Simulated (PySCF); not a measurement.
These compounds are isomers of formula C3H3F3.

A. `F/C=C(\F)CF`
B. SMILES F/C=C\C(F)F
C. `FCC=C(F)F`
D. `C(/F)=C(\F)CF`

Spectrum 1. 1H NMR (400 MHz, computed): δ 6.77 (m, 1H), 5.38 (m, 2H). 13C{1H} NMR (computed): δ 152.8 (C, ddd, J = 319.0, 14.9, 8.1 Hz), 142.8 (CH, ddd, J = 326.5, 10.7, 8.5 Hz), 81.0 (CH2, ddd, J = 230.5, 36.4, 1.8 Hz).

Spectrum 2. 1H NMR (400 MHz, computed): δ 7.62 (ddd, J = 82.3, 7.1, 2.2 Hz, 1H), 5.49 (ddd, J = 54.5, 26.7, 6.3 Hz, 2H). 13C{1H} NMR (computed): δ 163.1 (C, ddd, J = 321.0, 34.2, 12.3 Hz), 153.9 (CH, ddd, J = 326.9, 61.7, 10.2 Hz), 78.8 (CH2, dd, J = 230.7, 27.4 Hz).

Spectrum 3. 1H NMR (400 MHz, computed): δ 7.04 (td, J = 60.8, 8.7 Hz, 1H), 6.99 (dd, J = 87.0, 6.0 Hz, 1H), 5.45 (m, 1H). 13C{1H} NMR (computed): δ 163.2 (CH, dt, J = 342.6, 9.6 Hz), 115.2 (CH, td, J = 28.2, 2.1 Hz), 115.2 (CH, td, J = 291.9, 15.3 Hz).

Spectrum 4. 1H NMR (400 MHz, computed): δ 5.42 (ddt, J = 52.3, 7.2, 3.4 Hz, 2H), 4.82 (ddt, J = 20.9, 11.8, 7.2 Hz, 1H). 13C{1H} NMR (computed): δ 169.2 (C, ddd, J = 376.0, 372.0, 12.6 Hz), 84.3 (CH, ddd, J = 24.7, 21.8, 17.7 Hz), 79.3 (CH2, dd, J = 225.6, 5.7 Hz).

- shieldings: GIAO PBE0/pcSseg-1
- geometry: GFN2-xTB
- J: B3LYP/pcJ-1
- program: PySCF 2.14
- non-relativistic, fast rotation and ring inversion assumed for equivalent nuclei, in vacuum, one computed conformer

Scale: 1H (σref 31.72) and 13C (σref 186.93) against TMS (reference shieldings calculated alike). Multiplet labels drop J under 1 Hz and among equivalent protons, and merge close values. Unscaled 3J(H,H) run several per cent high. Vicinal couplings that depend on rotamer populations or ring flexing (ring, CH–CH, X–H and H–F types) are those of the one conformer. One-bond C–F couplings are unscaled and too large by tens of Hz. Shifts are as computed. Against solution values, carbons near 30 ppm lie about +3 ppm off and those near 130 ppm about +5 ppm. Of 1211 compounds with measured shifts, 218 miss one by over three times the rms of a fit or turn the order of signals round; such compounds aren't used in these exercises.

Task: Which spectrum belongs to which compound?

Result: 1–A, 2–D, 3–B, 4–C.

- Spectrum 1 (A): 3 13C signals; δC 152.8 is a fully substituted alkene carbon; δC 142.8 is an alkene CH.
- Spectrum 2 (D): 3 13C signals; δC 163.1 is a fully substituted alkene carbon; δC 153.9 is an alkene CH.
- Spectrum 3 (B): 3 13C signals; δC 163.2 is an alkene CH; δC 115.2 is an alkene CH.
- Spectrum 4 (C): 3 13C signals; δC 79.3 is an allylic sp3 CH2 bonded to F; δH 5.42 is the hydrogen on an allylic sp3 CH2 bonded to F.

Wall times with 9 atoms in the input: PBE0/pcSseg-1 NMR shielding (4 runs), 9.9 to 45 s each; B3LYP/pcJ-1 indirect spin-spin coupling (4 runs), 55 s to 2.2 min each. They ran on one thread of various Arm Neoverse and Intel Xeon processors. This isn't a like-for-like benchmark. The hosts were shared, so the times are rough.
